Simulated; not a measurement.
We consider 1T (CdI2-type) HfSe2, described by PBEsol (plane waves, PAW).

Numerical settings: plane-wave cutoff 520 eV, 12×12×6 k mesh (along the axes of the cell as run), Fermi–Dirac smearing 0.01 eV, scalar-relativistic PAW data made under PBE.

Cell (measured lattice):

```yaml
crystal:
  lattice:
    - [3.74800, 0.00000, 0.00000]
    - [-1.87400, 3.24586, 0.00000]
    - [0.00000, 0.00000, 6.15900]
  atoms:
    - { symbol: Hf, position: [0.00000, 0.00000, 0.00000] }
    - { symbol: Se, position: [0.33333, 0.66667, 0.25283] }
    - { symbol: Se, position: [0.66667, 0.33333, 0.74717] }
```

Problem. Give the computed band gap and smallest direct gap on the k points sampled.

Solution. 
- band gap = 0.38 eV
- smallest direct gap on the k points sampled = 1.37 eV

Note: cell and atoms aren't relaxed at this level (pressure -1.0 GPa).

Spin–orbit coupling is not included.

Computed values are for the static lattice.

The result took very roughly 27 core-seconds.
